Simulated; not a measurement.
**ScIr3: from a trial structure to a relaxed crystal**

All numbers below come from an electronic-structure code, DFT PBE, scalar-relativistic, plane waves, PAW. Cutoff 420 eV, Γ-centred k mesh, Gaussian smearing, no spin polarisation in the final step.

The start puts ScIr3 on the BiF3 (D0_3) structure type (Fm-3m, No. 225), with Sc in place of Bi, Ir in place of F, at a guessed volume.

```
CELL_PARAMETERS angstrom
0.00000 3.18842 3.18842
3.18842 0.00000 3.18842
3.18842 3.18842 0.00000
ATOMIC_POSITIONS crystal
Sc 0.00000 0.00000 0.00000
Ir 0.50000 0.50000 0.50000
Ir 0.25000 0.25000 0.25000
Ir 0.75000 0.75000 0.75000
```

Cell and atoms relax at zero pressure; the relaxation can't lower the symmetry of the start. After a coarse first stage the cell is made exact in the group found at 0.06 Å.

Energies over the elements count from the elements' standard structures at the same level, with no empirical corrections.

Q: What does it relax into?

A: It keeps Fm-3m (No. 225). The result has the BiF3 (D0_3) structure. Conventional cell: a = 6.330 Å. Sc has 8 Ir at 2.74 Å and 6 Ir at 3.16 Å; Ir on Wyckoff site b (1 atom of the primitive cell) is coordinated by 8 Ir at 2.74 Å and 6 Sc at 3.16 Å; around Ir on Wyckoff site c (2 atoms of the primitive cell) lie 4 Ir at 2.74 Å, 4 Sc at 2.74 Å and 6 Ir at 3.16 Å.

Space group Fm-3m (No. 225). a = 6.330 Å, b = 6.330 Å, c = 6.330 Å, α = 90.00°, β = 90.00°, γ = 90.00°
```
atom site symmetry x y z
  Sc    4a m-3m  0.0000  0.0000  0.0000
  Ir    4b m-3m  0.5000  0.0000  0.0000
  Ir    8c      -43m  0.2500  0.7500  0.7500
```

Q: What are its volume, energy, density and gap?

A: The volume per atom is 15.85 Å³, the density is 16.28 g/cm³ and the energy over the elements is -0.09 eV/atom. The gap on the 12×12×12 mesh is 0 eV (a metal).

The final run used a 12×12×12 mesh on its 4-atom cell and 0.10 eV smearing. For metals, differences of a few meV/atom aren't resolved. Spin–orbit coupling is left out. Symmetry constrained the relaxation, so the result can be a saddle point. The steps took roughly 23 core-seconds in all.

Cost: 3 runs of about 0.38 core-minutes in all, on Intel Xeon 6975P-C (Granite Rapids) (shared hosts).